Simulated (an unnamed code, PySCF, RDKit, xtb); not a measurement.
# C4HO+: from the formula to a structure

Only the formula C4HO+ is given (charge +1). Aim: find the structure of lowest free energy at 200 K, then its properties.

Plan: many cheap relaxations first (GFN2-xTB), then density-functional screening, relaxation at BLYP-D3(BJ)/def2-SVP, vibrations and a final energy. The numbers are computed, not measured.

7 further runs of the same task are left out: 7 set aside as unsound or not needed.

## 1. Drawing up candidates

All bonding patterns within simple valence rules are listed by program: one Lewis structure each, at most two rings and one unusual centre or charged pair. O–O, O–halogen and N–halogen bonds and N–N–N chains are not drawn. That gives 11 candidates.

| label | SMILES | spin |
| --- | --- | --- |
| c072 | [C+]#CC1=CO1 | singlet |
| c143 | OC1=C2[C+]=C12 | singlet |
| c193 | [C+]#COC#C | singlet |
| c285 | [C+]#CC=C=O | singlet |
| c300 | [c+]1oc2c1C=2 | singlet |
| c385 | O=C1C2=[C+][C@H]12 | singlet |
| c464 | [CH+]=C=C=C=O | singlet |
| c477 | O=C=C1[C+]=C1 | singlet |
| c535 | C#CC1=[C+]O1 | singlet |
| c797 | [C+]#CC#CO | singlet |
| c874 | O=c1c2[cH+]c12 | singlet |

Candidates are built by distance geometry, with a force field where one applies, in up to four conformers (letters a to d). 16 starts with atoms placed at random are added, to find patterns that the rules miss.

## 2. Search with GFN2-xTB

All 27 starts are relaxed the same way. One of them, c285a (enumerated, embedded by distance geometry and MMFF94), in full:

start.xyz reads:

```xyz
6
c285a
C     -1.167288    -0.618957     1.921495
C      0.342835    -0.378649     1.619237
C      1.708310    -0.101892     1.390732
C      2.575987    -0.979035     1.780231
O      3.375583    -1.719641     2.166566
H      1.989974     0.799176     0.832603
```

On the command line:

```console
xtb start.xyz --gfn 2 --opt --chrg 1
```

The program printed (excerpt; [...] marks lines left out):

```text
* xtb version 6.7.1
[...]
          :  # basis functions                  21          :
[...]
          :  # electrons                        22          :
[...]
          :  Hamiltonian                  GFN2-xTB          :
[...]
          :  net charge                          1          :
          :  unpaired electrons                  0          :
[...]
   *** convergence criteria satisfied after 15 iterations ***
[...]
   *** GEOMETRY OPTIMIZATION CONVERGED AFTER 15 ITERATIONS ***
[...]
   *** convergence criteria satisfied after 3 iterations ***
[...]
         ::                     SUMMARY                     ::
         :::::::::::::::::::::::::::::::::::::::::::::::::::::
         :: total energy             -12.388697960584 Eh    ::
         :: gradient norm              0.000819502253 Eh/a0 ::
         :: HOMO-LUMO gap              0.893355934431 eV    ::
         ::.................................................::
         :: SCC energy               -12.650670777106 Eh    ::
         :: -> isotropic ES            0.152685169491 Eh    ::
         :: -> anisotropic ES         -0.016617317707 Eh    ::
         :: -> anisotropic XC          0.011124801422 Eh    ::
         :: -> dispersion             -0.002566563802 Eh    ::
         :: repulsion energy           0.261972816523 Eh    ::
         :: add. restraining           0.000000000000 Eh    ::
         :: total charge               1.000000000000 e     ::
         :::::::::::::::::::::::::::::::::::::::::::::::::::::
[...]
        11        2.0000           -0.6879797             -18.7209 (HOMO)
        12                         -0.6551494             -17.8275 (LUMO)
[...]
     #   Z          covCN         q      C6AA      α(0)
     1   6          0.988     0.115    32.677     9.605
     2   6          1.977     0.129    27.905     8.531
     3   6          2.892     0.035    27.212     8.553
     4   6          1.852     0.359    23.269     7.792
     5   8          0.856     0.116    13.643     4.952
     6   1          0.924     0.246     0.892     1.477
[...]
     #   Z sym  total        # sym  WBO       # sym  WBO       # sym  WBO
 ---------------------------------------------------------------------------
     1   6      3.129 --     2      2.492     3      0.380     5      0.119
                             4      0.103
     2   6      3.923 --     1      2.492     3      1.324
     3   6      3.939 --     2      1.324     4      1.304     6      0.837
                             1      0.380
     4   6      3.886 --     5      2.411     3      1.304     1      0.103
     5   8      2.727 --     4      2.411     1      0.119
     6   1      0.939 --     3      0.837
 ---------------------------------------------------------------------------
[...]
molecular dipole:
                 x           y           z       tot (Debye)
 q only:        3.335      -0.903       3.035
   full:        3.245      -0.979       2.810      11.191
molecular quadrupole (traceless):
[...]
          | TOTAL ENERGY              -12.388697960584 Eh   |
          | GRADIENT NORM               0.000819502253 Eh/α |
          | HOMO-LUMO GAP               0.893355934431 eV   |
           -------------------------------------------------
[...]
```

## 3. The minima found

27 of the 27 relaxations converged; 7 ended on a minimum already found. 20 distinct structures remain:

| label | start | SMILES after | spin | energy (kcal/mol) | note |
| --- | --- | --- | --- | --- | --- |
| c464a | drawn and random | [CH+]=C=C=C=O | singlet | 0.0 |  |
| c385a | drawn | O=C=C1[C+]=C1 | singlet | 26.0 | bonds changed |
| c874a | drawn | [O][C]1[C]2[CH][C]12 ‡ | singlet | 39.8 |  |
| c578 | random and drawn | [C+]#CC=C=O | singlet | 40.5 |  |
| c797a | drawn and random | [C+]#CC#CO | singlet | 55.9 |  |
| c535a | drawn | C#CC1=[C+]O1 | singlet | 56.0 |  |
| c193a | drawn | [C+]#COC#C | singlet | 75.8 |  |
| c865 | random | [C][O][C]1[C][CH]1 ‡ | singlet | 85.4 |  |
| c300a | drawn | [C]1[C][O][C][CH]1 ‡ | singlet | 86.1 | bonds changed |
| c775 | random | [C][C][C][CH][O] ‡ | singlet | 87.1 |  |
| c143a | drawn | OC1=C2[C+]=C12 | singlet | 91.2 |  |
| c072a | drawn | [C+]#CC1=CO1 | singlet | 92.8 |  |
| c909 | random | [C][C][C][O][CH] ‡ | singlet | 100.4 |  |
| c791 | random | [C][C]1[C][C]1[OH] ‡ | singlet | 108.3 |  |
| c088 | random | [C]1[CH][C]12[C][O]2 ‡ | singlet | 112.5 |  |
| c378 | random | [C][C]12[CH][C]1[O]2 ‡ | singlet | 113.8 |  |
| c060 | random | [C][C][CH]1[C][O]1 ‡ | singlet | 122.6 |  |
| c400 | random | [CH][C][O]1[C][C]1 ‡ | singlet | 129.7 |  |
| c478 | random | [C][C]12[C]3[CH]1[O]32 ‡ | singlet | 143.2 |  |
| c387 | random | [C][CH]1[C]2[O][C]21 ‡ | singlet | 173.1 |  |

‡ marks the bonded skeleton alone, with all bonds drawn single: no Lewis structure was assigned that passes a check against the bond lengths.

## 4. Screening with a density functional

A choice of the minima (the low ones first, few conformers of a pattern, up to a cap) and the lowest that fell apart get a single point at r2SCAN-D4/def2-SVP on the tight-binding geometry, and one at HF/STO-3G for comparison. The lowest singlets are also tried as triplets at the same geometry (label ending in t). The first, c464a:

input.yaml reads:

```yaml
crystal:
  periodic: [false, false, false]
  atoms:
    - {symbol: C, position_ang: [0.236404, 0.910970, 2.009512]}
    - {symbol: C, position_ang: [1.041011, -0.007826, 1.763582]}
    - {symbol: C, position_ang: [1.877359, -0.960486, 1.508132]}
    - {symbol: C, position_ang: [2.722486, -1.919911, 1.248472]}
    - {symbol: O, position_ang: [3.455455, -2.754729, 1.023850]}
    - {symbol: H, position_ang: [-0.452799, 1.695096, 2.215265]}
basis:
  gaussian: {orbitals: def2-SVP}
total_charge: 1
hamiltonian: {xc: {name: r2SCAN}, dispersion: d4}
scf: {lower_state_search: off}
```

On the command line:

```console
dft run input.yaml --threads 2 --pin off --max-ram 4350MiB --events-out events.jsonl --progress --plain --runs-dir runs
```

The program printed (excerpt; [...] marks lines left out):

```text
Warning: RAYON_NUM_THREADS=2 ignored (pool sized by the plan → 2); use --threads N
Functional definition: r2SCAN
  name "r2SCAN"
[...]
833 factors; their error is unknown
[...]
mean field -6188.94828226 eV, -227.4396543534 hartree, gradient 2.4e-6 eV, S^2 0.000000; 0 other end points of the search recorded, 0 dependent functions left out
reference -6188.94828807 eV, -227.4396545669 hartree; 16, 16 occupied and 59, 59 virtual orbitals, 833 factors
Total energy: -6188.96939899 eV, -227.4404303786 hartree
Checks for a lower state left out: stability, starts, cluster_reference, orbital_swaps, neighbouring_geometries, increment
```

Run time: 14 s. Hardware: 2 threads of Arm Neoverse V1, shared host.

Relative energies in kcal/mol, each column from its lowest structure that stays in one piece:

| label | SMILES | spin | GFN2-xTB | HF/STO-3G | r2SCAN-D4/def2-SVP |
| --- | --- | --- | --- | --- | --- |
| c464at | [CH+]=C=C=C=O | triplet | – | – | 0.0 |
| c464a | [CH+]=C=C=C=O | singlet | 0.0 | 5.1 | 24.4 |
| c385a | O=C=C1[C+]=C1 | singlet | 26.0 | 0.0 | 28.8 |
| c874a | [O][C]1[C]2[CH][C]12 ‡ | singlet | 39.8 | 37.4 | 34.0 |
| c385at | O=C=C1[C+]=C1 | triplet | – | – | 45.8 |
| c578 | [C+]#CC=C=O | singlet | 40.5 | 41.1 | 65.5 |
| c874at | [O][C]1[C]2[CH][C]12 ‡ | triplet | – | – | 90.6 |

‡ marks the bonded skeleton alone, with all bonds drawn single: no Lewis structure was assigned that passes a check against the bond lengths.

## 5. A second chance for lost patterns

Some ordinary bonding patterns rearranged or fell apart under GFN2-xTB. Their starts are relaxed at r2SCAN-D4/def2-SVP instead (label ending in r). The first, c300ar:

input.yaml reads:

```yaml
crystal:
  periodic: [false, false, false]
  atoms:
    - {symbol: C, position_ang: [2.527986, -0.667984, 0.864929]}
    - {symbol: C, position_ang: [0.993528, -0.145002, 1.138653]}
    - {symbol: C, position_ang: [2.312952, -0.936261, 2.050751]}
    - {symbol: C, position_ang: [0.958217, -0.582656, 2.434336]}
    - {symbol: O, position_ang: [1.759777, -0.145656, -0.002439]}
    - {symbol: H, position_ang: [0.254869, -0.528115, 3.237158]}
basis:
  gaussian: {orbitals: def2-SVP}
total_charge: 1
hamiltonian: {xc: r2scan, dispersion: d4}
scf: {lower_state_search: "off"}
relax: {f_tol: 0.01}
```

On the command line:

```console
dft run input.yaml --threads 2 --pin off --max-ram 4350MiB --events-out events.jsonl --progress --plain --runs-dir runs
```

The program printed (excerpt; [...] marks lines left out):

```text
Warning: RAYON_NUM_THREADS=2 ignored (pool sized by the plan → 2); use --threads N
[...]
Functional definition: r2SCAN
  name "r2SCAN"
[...]
833 factors; their error is unknown
[...]
mean field -6184.16421179 eV, -227.2638430061 hartree, gradient 1.7e-6 eV, S^2 0.000000; 0 other end points of the search recorded, 0 dependent functions left out
[...]
reference -6184.16421743 eV, -227.2638432135 hartree; 16, 16 occupied and 59, 59 virtual orbitals, 833 factors
relax step   1: F+E_penalty+E_count = -6184.18627019 eV  Δ(F+E_penalty+E_count) = +0.000e0 eV  max|allowed force component| = 4.423e0 eV/Å  Δτ_max = 0.0000 Å  (19 SCF iters, accepted)
[...]
relax step   6: F+E_penalty+E_count = -6184.60610922 eV  Δ(F+E_penalty+E_count) = -2.310e-2 eV  max|allowed force component| = 5.279e-1 eV/Å  Δτ_max = 0.0370 Å  (29 SCF iters, accepted)
[...]
relax step  20: F+E_penalty+E_count = -6184.71722054 eV  Δ(F+E_penalty+E_count) = -2.844e-5 eV  max|allowed force component| = 8.784e-3 eV/Å  Δτ_max = 0.0008 Å  (26 SCF iters, accepted)
Total energy: -6184.71722624 eV, -227.2841659123 hartree
Atom 0 at     2.611311    -0.885268     0.738118 Å, force    -0.001134     0.002049    -0.001011 eV/Å
Atom 1 at     1.061579    -0.267004     1.137557 Å, force     0.001946     0.005461     0.002828 eV/Å
Atom 2 at     2.258639    -0.735759     2.079309 Å, force     0.001956    -0.000677     0.005009 eV/Å
Atom 3 at     0.905423    -0.661514     2.426990 Å, force    -0.008784    -0.000862     0.002851 eV/Å
Atom 4 at     1.733112     0.031697     0.062961 Å, force    -0.000072    -0.003702    -0.005266 eV/Å
Atom 5 at     0.237266    -0.487827     3.278454 Å, force     0.006089    -0.002269    -0.004410 eV/Å
Dipole moment:    -0.354708     0.067329     0.507884 e Å
Checks for a lower state left out: stability, starts, cluster_reference, orbital_swaps, neighbouring_geometries, increment
```

Run time: 25 s. Hardware: 2 threads of Arm Neoverse V1, shared host.

Energies at r2SCAN-D4/def2-SVP after that relaxation, from the lowest structure of the screen (which was not relaxed at this level):

| label | SMILES | spin | energy (kcal/mol) |
| --- | --- | --- | --- |
| c300ar | [CH]1[C]2[C]3[O][C]123 ‡ | singlet | 122.5 |

‡ marks the bonded skeleton alone, with all bonds drawn single: no Lewis structure was assigned that passes a check against the bond lengths.

## 6. Refinement at BLYP-D3(BJ)/def2-SVP

3 candidates are relaxed at BLYP-D3(BJ)/def2-SVP (chosen among the lowest in one piece, with other spins of them). The first, c464at:

input.yaml reads:

```yaml
crystal:
  periodic: [false, false, false]
  atoms:
    - {symbol: C, position_ang: [0.236404, 0.910970, 2.009512]}
    - {symbol: C, position_ang: [1.041011, -0.007826, 1.763582]}
    - {symbol: C, position_ang: [1.877359, -0.960486, 1.508132]}
    - {symbol: C, position_ang: [2.722486, -1.919911, 1.248472]}
    - {symbol: O, position_ang: [3.455455, -2.754729, 1.023850]}
    - {symbol: H, position_ang: [-0.452799, 1.695096, 2.215265]}
basis:
  gaussian:
    orbitals: def2-SVP
total_charge: 1
magnetization:
  spin_polarized: true
  initial_magnetization: 2
hamiltonian:
  xc: {name: BLYP}
  dispersion: d3bj
relax:
  f_tol: 0.003
```

On the command line:

```console
dft run input.yaml --threads 2 --pin off --max-ram 4350MiB --events-out events.jsonl --progress --plain --runs-dir runs
```

The program printed (excerpt; [...] marks lines left out):

```text
Warning: RAYON_NUM_THREADS=2 ignored (pool sized by the plan → 2); use --threads N
[...]
Functional definition: BLYP
  name "BLYP"
[...]
833 factors; their error is unknown
[...]
mean field -6192.40379454 eV, -227.5666420874 hartree, gradient 3.2e-5 eV, S^2 2.019564; 0 other end points of the search recorded, 0 dependent functions left out
[...]
reference -6192.40403155 eV, -227.5666507972 hartree; 17, 15 occupied and 58, 60 virtual orbitals, 833 factors
relax step   1: F+E_penalty+E_count = -6192.62449496 eV  Δ(F+E_penalty+E_count) = +0.000e0 eV  max|allowed force component| = 2.348e0 eV/Å  Δτ_max = 0.0000 Å  (33 SCF iters, accepted)
[...]
relax step   4: F+E_penalty+E_count = -6192.71984154 eV  Δ(F+E_penalty+E_count) = -3.162e-5 eV  max|allowed force component| = 9.674e-3 eV/Å  Δτ_max = 0.0006 Å  (26 SCF iters, accepted)
[...]
relax step   5: F+E_penalty+E_count = -6192.71984991 eV  Δ(F+E_penalty+E_count) = -8.363e-6 eV  max|allowed force component| = 1.851e-3 eV/Å  Δτ_max = 0.0013 Å  (29 SCF iters, accepted)
833 factors; their error is unknown
[...]
mean field -6192.50136644 eV, -227.5702277885 hartree, gradient 1.7e-5 eV, S^2 2.021744; 1 other end points of the search recorded, 0 dependent functions left out
[...]
reference -6192.50160355 eV, -227.5702365022 hartree; 17, 15 occupied and 58, 60 virtual orbitals, 833 factors
Total energy: -6192.72008702 eV, -227.5782656216 hartree
Atom 0 at     0.218562     0.930242     2.013155 Å, force    -0.000045     0.000225    -0.000056 eV/Å
Atom 1 at     1.041380    -0.006818     1.762300 Å, force    -0.001150    -0.000138     0.000560 eV/Å
Atom 2 at     1.882263    -0.964817     1.505891 Å, force     0.000950    -0.000740    -0.000744 eV/Å
Atom 3 at     2.736995    -1.937696     1.244510 Å, force     0.001851     0.000383    -0.000829 eV/Å
Atom 4 at     3.488257    -2.792163     1.014676 Å, force    -0.001323    -0.000193     0.000821 eV/Å
Atom 5 at    -0.487540     1.734366     2.228281 Å, force    -0.000283     0.000461     0.000248 eV/Å
Dipole moment:    -0.546709     0.622334     0.166880 e Å
```

Run time: 8.4 s. Hardware: 2 threads of Arm Neoverse V1, shared host.

Energy change by step (eV): 0.0000, -0.0936, -0.0953, -0.0953, -0.0954.

After the run. Bond lengths: C1–C2 1.272 Å, C2–C3 1.300 Å, C3–C4 1.321 Å, C4–O5 1.161 Å, C1–H6 1.092 Å. Angles: C1–C2–C3 180.0°, C2–C3–C4 180.0°, C3–C4–O5 180.0°, C2–C1–H6 180.0°.

## 7. After refinement

| label | spin | r2SCAN-D4/def2-SVP (kcal/mol) | BLYP-D3(BJ)/def2-SVP, relaxed (kcal/mol) | time |
| --- | --- | --- | --- | --- |
| c464at | triplet | 0.0 | 0.0 | 8.4 s |
| c464a | singlet | 24.4 | 17.8 | 11 s |
| c385a | singlet | 28.8 | 28.5 | 6 s |

c464at: Bond lengths: C1–C2 1.272 Å, C2–C3 1.300 Å, C3–C4 1.321 Å, C4–O5 1.161 Å, C1–H6 1.092 Å. Angles: C1–C2–C3 180.0°, C2–C3–C4 180.0°, C3–C4–O5 180.0°, C2–C1–H6 180.0°.

c464a: Bond lengths: C1–C2 1.268 Å, C2–C3 1.305 Å, C3–C4 1.320 Å, C4–O5 1.164 Å, C1–H6 1.092 Å. Angles: C1–C2–C3 180.0°, C2–C3–C4 180.0°, C3–C4–O5 180.0°, C2–C1–H6 180.0°.

c385a: Bond lengths: C1–C2 1.382 Å, C2–C3 1.472 Å, C2–C4 1.361 Å, C3–C4 1.432 Å, C1–O5 1.145 Å, C4–H6 1.103 Å. Angles: C1–C2–C3 149.5°, C1–C2–C4 149.9°, C3–C2–C4 60.6°, C2–C1–O5 178.9°, C2–C3–C4 55.9°, C2–C4–C3 63.6°, C2–C4–H6 143.9°, C3–C4–H6 152.5°.

## 8. Are they minima? Harmonic frequencies

The lowest few in one piece go on as finalists. Harmonic vibrations at BLYP-D3(BJ)/def2-SVP test each finalist and give the zero-point energy and the thermal terms. The first, c464at:

input.yaml reads:

```yaml
crystal:
  periodic: [false, false, false]
  atoms:
    - {symbol: C, position_ang: [0.000000, 0.000000, -1.950037]}
    - {symbol: C, position_ang: [0.000000, 0.000000, -0.678016]}
    - {symbol: C, position_ang: [0.000000, 0.000000, 0.622212]}
    - {symbol: C, position_ang: [0.000000, 0.000000, 1.943340]}
    - {symbol: O, position_ang: [0.000000, 0.000000, 3.104086]}
    - {symbol: H, position_ang: [0.000000, 0.000000, -3.041584]}
basis:
  gaussian:
    orbitals: def2-SVP
hamiltonian:
  xc: {name: BLYP}
  dispersion: d3bj
phonons: {}
scf:
  lower_state_search: "off"
magnetization:
  spin_polarized: true
  initial_magnetization: 2
total_charge: 1
```

On the command line:

```console
dft run input.yaml --threads 2 --pin off --max-ram 4350MiB --events-out events.jsonl --progress --plain --runs-dir runs
```

The program printed (excerpt; [...] marks lines left out):

```text
Warning: RAYON_NUM_THREADS=2 ignored (pool sized by the plan → 2); use --threads N
Functional definition: BLYP
  name "BLYP"
[...]
833 factors; their error is unknown
[...]
mean field -6192.50136717 eV, -227.5702278155 hartree, gradient 5.4e-6 eV, S^2 2.021744; 0 other end points of the search recorded, 0 dependent functions left out
[...]
reference -6192.50160429 eV, -227.5702365293 hartree; 17, 15 occupied and 58, 60 virtual orbitals, 833 factors
[...]
833 factors; their error is unknown
mean field -6192.50135513 eV, -227.5702273730 hartree, gradient 1.8e-6 eV, S^2 2.021744; 0 other end points of the search recorded, 0 dependent functions left out
[...]
reference -6192.50159225 eV, -227.5702360868 hartree; 17, 15 occupied and 58, 60 virtual orbitals, 833 factors
[...]
833 factors; their error is unknown
[...]
reference -6192.50151346 eV, -227.5702331916 hartree; 17, 15 occupied and 58, 60 virtual orbitals, 833 factors
Total energy: -6192.72008777 eV, -227.5782656490 hartree
Atom 0 at     0.000000     0.000000    -1.950037 Å, force     0.000000    -0.000000    -0.000291 eV/Å
Atom 1 at     0.000000     0.000000    -0.678016 Å, force    -0.000000     0.000000    -0.000646 eV/Å
Atom 2 at     0.000000     0.000000     0.622212 Å, force     0.000000    -0.000000     0.001273 eV/Å
Atom 3 at     0.000000     0.000000     1.943340 Å, force    -0.000000     0.000000     0.000966 eV/Å
Atom 4 at     0.000000     0.000000     3.104086 Å, force     0.000000    -0.000000    -0.000759 eV/Å
Atom 5 at     0.000000     0.000000    -3.041584 Å, force     0.000000    -0.000000    -0.000543 eV/Å
Dipole moment:     0.000000    -0.000000    -0.845007 e Å
Vibrations: 136.09 136.09 408.75 408.75 494.28 494.28 590.25 590.25 751.30 1530.38 1941.17 2184.72 3281.56 cm⁻¹, zero-point energy 0.802666 eV
Checks for a lower state left out: stability, starts, cluster_reference, orbital_swaps, neighbouring_geometries, increment
```

Run time: 29 s. Hardware: 2 threads of Arm Neoverse V1, shared host.

## 9. Zero-point energy and free-energy terms

At 200 K and 1 atm, ideal gas, rigid rotor and harmonic oscillator:

| label | SMILES | spin | point group | lowest mode (cm⁻¹) | zero-point (kcal/mol) | G − E (kcal/mol) |
| --- | --- | --- | --- | --- | --- | --- |
| c464at | [CH+]=C=C=C=O | triplet | C∞v | 136 | 18.5 | 8.3 |
| c464a | [CH+]=C=C=C=O | singlet | C∞v | 47 | 18.7 | 8.6 |
| c385a | O=C=C1[C+]=C1 | singlet | Cs | 188 | 18.8 | 8.3 |

## 10. The final energy

Single points at CCSD(T)/def2-TZVP on the refined geometries decide the order.

c464at, CCSD(T)/def2-TZVP:

Changes to input.yaml since step 8:

```diff
@@ -11,9 +11,9 @@
   gaussian:
-    orbitals: def2-SVP
-hamiltonian:
-  xc: {name: BLYP}
-  dispersion: d3bj
-phonons: {}
+    orbitals: def2-TZVP
 scf:
-  lower_state_search: "off"
+  omitted_lower_state_checks: [cluster_reference]
+total_charge: 1
+correlation:
+  method: ccsd_t
+  frozen_orbitals: {C: 1, H: 0, O: 1}
 magnetization:
@@ -21,2 +21 @@
   initial_magnetization: 2
-total_charge: 1
```

On the command line:

```console
dft run input.yaml --threads 2 --pin off --max-ram 4350MiB --events-out events.jsonl --progress --plain --runs-dir runs
```

The program printed (excerpt; [...] marks lines left out):

```text
Warning: RAYON_NUM_THREADS=2 ignored (pool sized by the plan → 2); use --threads N
Functional definition: HF
  name "HF"
[...]
1052 factors; integrals over basis functions are off by at most 1.2e-3 eV
[...]
mean field -6165.60847705 eV, -226.5819323321 hartree, gradient 3.0e-6 eV, S^2 2.490090; 0 other end points of the search recorded, 0 dependent functions left out
5 core orbitals not correlated: weight in the atoms' cores, before any rotation towards them, 1.000 or more for the frozen orbitals, at most 0.000 for the correlated occupied ones
reference -6165.60847705 eV, -226.5819323321 hartree; 12, 10 occupied and 144, 146 virtual orbitals, 1052 factors
second order -19.37600660 eV of doubles, -0.00000000 eV of singles
cycle   1  -19.24449423 eV  change    1.3e-1 eV  update   1.5e-1
[...]
cycle  13  -20.45717163 eV  change   -1.4e-5 eV  update   2.7e-5
perturbative correction -1.16357128 eV, -0.0427604559 hartree
Total energy: -6187.22921997 eV, -227.3764799791 hartree
Checks for a lower state left out: cluster_reference
```

Wall time 31 s (2 threads of Arm Neoverse V1, shared host); peak memory 1.6 GiB.

(Part 1 of 2 ends here.)
